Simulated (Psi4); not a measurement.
# HF/def2-TZVPPD run of [NO2]− (nitrite)

What is the vertical singlet–triplet gap of [NO2]− (nitrite) at HF/def2-TZVPPD? 

Program for the calculation: Psi4 1.11.

2 further runs of the same task are left out: 2 set aside as unsound or not needed. Runs told in other sessions of the task aren't counted.

### Step 1. The structure to begin with

The species is [NO2]− (3 atoms), meant as a singlet with charge -1. As SMILES, `O=N[O-]`. The shape is that of a PBE0-D4/def2-TZVPD optimisation.

Bond lengths: O1–N2 1.245 Å, N2–O3 1.245 Å. Angles: O1–N2–O3 116.8°.

### Step 2. Energy and gradient at HF/def2-TZVPPD

Contents of no2.in:

```
memory 2.2 GB

molecule {
  -1 1
  O      0.61007918     1.87583664     0.54352303
  N      0.61557829    -0.46373879     0.28721947
  O     -1.22565747    -1.41211674    -0.83074250
  units bohr
  symmetry c1
}

set basis def2-TZVPPD
set reference rhf
set puream true
set e_convergence 1e-09
set d_convergence 1e-08
set scf_type pk

gradient("scf")
print_variables()
```

On the command line:

```
$ psi4 -n 1 no2.in no2.out
```

no2.out:

```text
[...]
  Running in c1 symmetry.
[...]
  Nuclear repulsion =   63.552463687513523
[...]
  Multiplicity = 1
[...]
  Nalpha       = 12
  Nbeta        = 12
[...]
    Number of basis functions: 117
[...]
   @RHF iter   1:  -204.06694645416877   -8.40653e-01   4.57185e-03 ADIIS/DIIS
[...]
   @RHF iter  12:  -204.17431270538603   -1.50635e-11   6.92851e-09 DIIS
[...]
    Orbital Energies [Eh]
    ---------------------
    Doubly Occupied:
       1A    -20.320309     2A    -20.320260     3A    -15.494522
       4A     -1.285010     5A     -1.082883     6A     -0.614203
       7A     -0.438631     8A     -0.430664     9A     -0.392608
      10A     -0.213731    11A     -0.189679    12A     -0.154604
[...]
  @RHF Final Energy:  -204.17431270538603
   => Energetics <=
    Nuclear Repulsion Energy =             63.5524636875135229
    One-Electron Energy =                -413.5793401835381928
    Two-Electron Energy =                 145.8525637906386407
    Total Energy =                       -204.1743127053860292
[...]
 Multipole Moments:
 ------------------------------------------------------------------------------------
     Multipole            Electronic (a.u.)      Nuclear  (a.u.)        Total (a.u.)
 ------------------------------------------------------------------------------------
 L = 1.  Multiply by 2.5417464519 to convert [e a0] to [Debye]
 Dipole X            :          0.2046767           -0.0026610            0.2020156
 Dipole Y            :         -0.1406626            0.0018292           -0.1388334
 Dipole Z            :          0.0000000           -0.0000000            0.0000000
 Magnitude           :                                                    0.2451225
[...]
  -Total Gradient:
     Atom            X                  Y                   Z
    ------   -----------------  -----------------  -----------------
       1        0.002541664449     0.042090063402    -0.000000000504
       2        0.035850436576    -0.024637640392     0.000000001013
       3       -0.038392101025    -0.017452423010    -0.000000000509
[...]
```

Run time: 8.1 s. Hardware: 1 thread of Intel Xeon 6975P-C (Granite Rapids), shared host; peak memory 0.54 GiB.

### Step 3. The triplet

Contents of no2.xyz:

```xyz
3
NO2
O      0.322840     0.992650     0.287620
N      0.325750    -0.245400     0.151990
O     -0.648590    -0.747260    -0.439610
```

Contents of no2.py:

```python
import psi4

psi4.set_memory('2200 MB')
psi4.set_num_threads(1)
psi4.set_output_file('psi4.out', False)

with open('no2.xyz') as f:
    atoms = ''.join(f.readlines()[2:])
molecule = psi4.geometry('-1 3\n' + atoms + 'symmetry c1\nno_reorient\nno_com')

psi4.set_options({
    'basis': 'def2-TZVPPD',
    'reference': 'uhf',
    'puream': True,
    'e_convergence': 1e-09,
    'd_convergence': 1e-08,
    'scf_type': 'pk',
    'maxiter': 100,
})

E, wfn = psi4.gradient('scf', molecule=molecule, return_wfn=True)
print('gradient / Eh bohr^-1')
print(E.np.round(6))
print(f'energy = {wfn.energy():.10f} Eh')
for k, v in sorted(psi4.core.scalar_variables().items()):
    print(f'{k:45s} {v:18.10f}')
```

On the command line:

```
$ python no2.py
```

psi4.out:

```text
[...]
  Running in c1 symmetry.
[...]
  Nuclear repulsion =   63.552463700874924
[...]
  Multiplicity = 3
[...]
  Nalpha       = 13
  Nbeta        = 11
[...]
    Number of basis functions: 117
[...]
   @UHF iter   1:  -203.99379210288055   -7.67497e-01   4.43662e-03 DIIS/ADIIS
[...]
   @UHF iter  17:  -204.10880943713798   -2.52953e-12   3.44088e-09 DIIS
[...]
   @S^2 Observed:                2.052178508E+00
[...]
    Orbital Energies [Eh]
    ---------------------
    Alpha Occupied:
       1A    -20.321702     2A    -20.321674     3A    -15.466636
       4A     -1.306833     5A     -1.104805     6A     -0.685778
       7A     -0.498739     8A     -0.468214     9A     -0.446231
      10A     -0.279787    11A     -0.231302    12A     -0.218081
      13A     -0.091873
    Alpha Virtual:
      14A      0.240466    15A      0.245090    16A      0.287145
      17A      0.293258    18A      0.311284    19A      0.314526
      20A      0.337239    21A      0.426889    22A      0.454759
      23A      0.597115    24A      0.599414    25A      0.658254
[...]
  @UHF Final Energy:  -204.10880943713798
   => Energetics <=
    Nuclear Repulsion Energy =             63.5524637008749238
    One-Electron Energy =                -413.7451828533562548
    Two-Electron Energy =                 146.0839097153433670
    Total Energy =                       -204.1088094371379782
  UHF NO Occupations:
  HONO-2 :   11  A 1.9890911
  HONO-1 :   12  A 1.0000000
  HONO-0 :   13  A 1.0000000
  LUNO+0 :   14  A 0.0109089
  LUNO+1 :   15  A 0.0055524
[...]
 Multipole Moments:
 ------------------------------------------------------------------------------------
     Multipole            Electronic (a.u.)      Nuclear  (a.u.)        Total (a.u.)
 ------------------------------------------------------------------------------------
 L = 1.  Multiply by 2.5417464519 to convert [e a0] to [Debye]
 Dipole X            :          0.8991200           -0.6155783            0.2835417
 Dipole Y            :         -0.6771520            0.4635876           -0.2135644
 Dipole Z            :          0.4195190           -0.2872195            0.1322995
 Magnitude           :                                                    0.3788256
[...]
  -Total Gradient:
     Atom            X                  Y                   Z
    ------   -----------------  -----------------  -----------------
       1       -0.042756056082    -0.034340261826    -0.027325968720
       2        0.033205464394    -0.025009771500     0.015493701791
       3        0.009550591687     0.059350033327     0.011832266929
[...]
```

The script printed:

```text
gradient / Eh bohr^-1
[[-0.042756 -0.03434  -0.027326]
 [ 0.033205 -0.02501   0.015494]
 [ 0.009551  0.05935   0.011832]]
energy = -204.1088094371 Eh
CURRENT ENERGY                                   -204.1088094371
CURRENT REFERENCE ENERGY                         -204.1088094371
DD SOLVATION ENERGY                                 0.0000000000
HF KINETIC ENERGY                                 204.2575907905
HF POTENTIAL ENERGY                              -408.3664002276
HF TOTAL ENERGY                                  -204.1088094371
HF VIRIAL RATIO                                     1.9992715994
NUCLEAR REPULSION ENERGY                           63.5524637009
ONE-ELECTRON ENERGY                              -413.7451828534
PCM POLARIZATION ENERGY                             0.0000000000
PE ENERGY                                           0.0000000000
SCF ITERATION ENERGY                             -204.1088094371
SCF ITERATIONS                                     17.0000000000
SCF TOTAL ENERGY                                 -204.1088094371
TWO-ELECTRON ENERGY                               146.0839097153
```

It took 9.9 s on 1 thread of Intel Xeon 6975P-C (Granite Rapids), shared host; peak memory 0.55 GiB.

### Step 4. Outcome

Level: HF/def2-TZVPPD.

| quantity | value |
| --- | --- |
| singlet: total energy | -204.17431 Eh |
| singlet: HOMO energy | -4.21 eV |
| singlet: LUMO energy | 6.50 eV |
| singlet: HOMO–LUMO gap (to an unbound level, set by the basis) | 10.71 eV |
| singlet: largest force on an atom | 2.237 eV/Å |
| triplet: total energy | -204.10881 Eh |
| triplet: HOMO energy (highest over α and β) | -2.50 eV |
| triplet: LUMO energy (lowest over α and β) | 6.54 eV |
| triplet: ⟨S²⟩ | 2.052 |
| triplet: largest force on an atom | 3.151 eV/Å |
| vertical energy of the triplet above the singlet | 1.782 eV |

What this shows: At this shape the triplet lies 1.78 eV (172 kJ/mol) above the singlet. The largest force (singlet) is 2.24 eV/Å: the shape isn't a stationary point for this species at this level.
